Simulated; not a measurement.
System: bcc W. Method: PBE (plane waves, PAW).

A relaxed, unreconstructed slab of the (210) face has 20 atoms, two equal faces of 22.665 Å² each and an energy of -207685.9558 eV. A bulk cell of 10 atoms with the same orientation and in-plane k mesh has -103848.2450 eV. Energies are extrapolated to zero smearing.

Settings: plane-wave cutoff 500 eV, 18×8×1 k mesh (along the axes of the cell as run), Fermi–Dirac smearing 0.1 eV, scalar-relativistic PAW data made under PBE.

Worked out: γ = (E_slab − N E_bulk per atom)/2A = [-207685.9558 − 20 × (-103848.2450/10)]/(2 × 22.665) = 0.2324 eV/Å². With 16.022 J/m² per eV/Å² this is 3.72 J/m², or 5.27 eV per surface cell and face.
